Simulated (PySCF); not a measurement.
Gas-phase reaction: C2HF3 + CH2F2 → C2F4 + CH3F

Method: PySCF energies plus ideal-gas RRHO corrections (1 bar). † marks an energy on the PBE0/def2-TZVP geometry and frequencies; other levels use their own. MP2 and CCSD(T) freeze the core. 6-31G* has spherical d functions here. All species are closed-shell singlets. MP2 isn't extrapolated to the basis-set limit; its ΔH°(298 K) is 39.5 kJ in def2-SVP and 43.1 kJ in def2-TZVPP. CCSD(T) isn't extrapolated to the basis-set limit; its ΔH°(298 K) is 38.5 kJ in def2-SVP and 41.6 kJ in def2-TZVPP. The harmonic model lacks anharmonicity and excited electronic states, which grow with temperature; levels with a mode under 35 cm⁻¹ are left out.

```json
[
 {"level": "BLYP/def2-TZVP†", "ΔE electronic, kJ": "39", "ΔH°(298 K), kJ": "37", "ΔS°(298 K), J/K": "-17", "ΔG°(1400 K), kJ": "58"},
 {"level": "CCSD(T)/def2-TZVPP†", "ΔE electronic, kJ": "44", "ΔH°(298 K), kJ": "42", "ΔS°(298 K), J/K": "-17", "ΔG°(1400 K), kJ": "63"},
 {"level": "HF/6-31G*", "ΔE electronic, kJ": "47", "ΔH°(298 K), kJ": "44", "ΔS°(298 K), J/K": "-18", "ΔG°(1400 K), kJ": "65"},
 {"level": "M06-2X/def2-TZVP†", "ΔE electronic, kJ": "41", "ΔH°(298 K), kJ": "39", "ΔS°(298 K), J/K": "-17", "ΔG°(1400 K), kJ": "60"},
 {"level": "MP2/def2-TZVPP†", "ΔE electronic, kJ": "45", "ΔH°(298 K), kJ": "43", "ΔS°(298 K), J/K": "-17", "ΔG°(1400 K), kJ": "64"},
 {"level": "PBE/def2-SVP", "ΔE electronic, kJ": "31", "ΔH°(298 K), kJ": "29", "ΔS°(298 K), J/K": "-16", "ΔG°(1400 K), kJ": "49"},
 {"level": "PBE/def2-TZVP†", "ΔE electronic, kJ": "36", "ΔH°(298 K), kJ": "34", "ΔS°(298 K), J/K": "-17", "ΔG°(1400 K), kJ": "55"},
 {"level": "PBE0/def2-SVP†", "ΔE electronic, kJ": "35", "ΔH°(298 K), kJ": "33", "ΔS°(298 K), J/K": "-17", "ΔG°(1400 K), kJ": "54"},
 {"level": "ωB97M-V/def2-TZVP†", "ΔE electronic, kJ": "40", "ΔH°(298 K), kJ": "38", "ΔS°(298 K), J/K": "-17", "ΔG°(1400 K), kJ": "59"}
]
```
ΔH° is lowest at PBE/def2-SVP and highest at HF/6-31G*. No reference value is set beside these.
